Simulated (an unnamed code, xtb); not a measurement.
Relative energy of two isomers of C3H4N−

Structure X is `CC=C=[N-]`, a singlet and structure Y is `[CH2-]CC#N`, a singlet. Both are isolated ions in the gas phase, relaxed with r2SCAN-D4/def2-SVPD; the shapes shown needn't be the lowest conformers.

X (Å):

```yaml
atoms:
  - { symbol: C, position_ang: [-0.1024, 0.8770, 0.3480] }
  - { symbol: C, position_ang: [-1.1102, 0.2959, -0.6137] }
  - { symbol: C, position_ang: [-0.7327, 0.0027, -1.9172] }
  - { symbol: N, position_ang: [-0.3960, -0.2953, -3.0195] }
  - { symbol: H, position_ang: [-2.1514, 0.6252, -0.4896] }
  - { symbol: H, position_ang: [-0.4236, 0.7506, 1.4001] }
  - { symbol: H, position_ang: [0.8707, 0.3612, 0.2606] }
  - { symbol: H, position_ang: [0.1247, 1.9698, 0.2295] }
```

Y (Å):

```xyz
8

C    -2.5613    1.1798   -1.6719
C    -2.3427    0.1968   -0.5167
C    -1.0662   -0.5595   -0.5439
N    -0.0287   -1.0880   -0.6832
H    -2.4751    0.6083   -2.6222
H    -1.6999    1.8834   -1.6839
H    -3.1495   -0.5617   -0.4714
H    -2.3757    0.7106    0.4647
```

Runs give these differences E(Y) − E(X): GFN2-xTB +25.1 kcal/mol; HF/STO-3G +38.4 kcal/mol (at GFN2-xTB geometries); r2SCAN-D4/def2-SVPD//GFN2-xTB +26.5 kcal/mol.

**Question.** Estimate E(Y) − E(X) at the level CCSD(T)/def2-SVPD + ΔMP2/def2-TZVPPD.

**Answer.** Calculated at CCSD(T)/def2-SVPD + ΔMP2/def2-TZVPPD: E(Y) − E(X) = +21.4 kcal/mol, so structure X lies lower.

Level by level:

```json
{"level": "GFN2-xTB", "geometry": "GFN2-xTB", "E(Y) − E(X) (kcal/mol)": "+25.1", "departure from the last row (kcal/mol)": "+3.7", "job, with rough time for the two": "optimisation"}
{"level": "HF/STO-3G", "geometry": "GFN2-xTB", "E(Y) − E(X) (kcal/mol)": "+38.4", "departure from the last row (kcal/mol)": "+17.0", "job, with rough time for the two": "single point, 0.24 s"}
{"level": "r2SCAN-D4/def2-SVPD//GFN2-xTB", "geometry": "GFN2-xTB", "E(Y) − E(X) (kcal/mol)": "+26.5", "departure from the last row (kcal/mol)": "+5.1", "job, with rough time for the two": "single point, 6.3 s"}
{"level": "r2SCAN-D4/def2-SVPD", "geometry": "r2SCAN-D4/def2-SVPD", "E(Y) − E(X) (kcal/mol)": "+25.1", "departure from the last row (kcal/mol)": "+3.7", "job, with rough time for the two": "optimisation, 29 s"}
{"level": "HF/def2-SVPD", "geometry": "r2SCAN-D4/def2-SVPD", "E(Y) − E(X) (kcal/mol)": "+23.9", "departure from the last row (kcal/mol)": "+2.5", "job, with rough time for the two": "part of the CCSD(T) run"}
{"level": "MP2/def2-SVPD", "geometry": "r2SCAN-D4/def2-SVPD", "E(Y) − E(X) (kcal/mol)": "+22.9", "departure from the last row (kcal/mol)": "+1.5", "job, with rough time for the two": "part of the CCSD(T) run"}
{"level": "CCSD(T)/def2-SVPD", "geometry": "r2SCAN-D4/def2-SVPD", "E(Y) − E(X) (kcal/mol)": "+22.0", "departure from the last row (kcal/mol)": "+0.6", "job, with rough time for the two": "single point"}
{"level": "CCSD(T)/def2-SVPD + ΔMP2/def2-TZVPPD", "geometry": "r2SCAN-D4/def2-SVPD", "E(Y) − E(X) (kcal/mol)": "+21.4", "departure from the last row (kcal/mol)": "", "job, with rough time for the two": "single point, 22 s"}
```

As drawn, Y has 1 C–C, 1 C≡N in place of 1 C=C, 1 C=N.

None of the levels shown reverses the order. The largest departure from CCSD(T)/def2-SVPD + ΔMP2/def2-TZVPPD is that of HF/STO-3G, 17.0 kcal/mol. The last row adds to CCSD(T) the change of the MP2 difference between the two basis sets, here −0.6 kcal/mol.

With harmonic frequencies from r2SCAN-D4/def2-SVPD (ideal gas, rigid rotor, one conformer each, 298.15 K, 1 atm): the zero-point term adds −0.4 kcal/mol; ΔH is +20.9 and ΔG +21.2 kcal/mol.

The correlated steps freeze 4 core orbitals. Mirror images aren't counted in ΔG. Codes used: unnamed code, xtb 6.7.1; the last row on 2 threads of Intel(R) Xeon(R) Platinum 8259CL CPU @ 2.50GHz (Skylake/Cascade Lake) on a shared host.
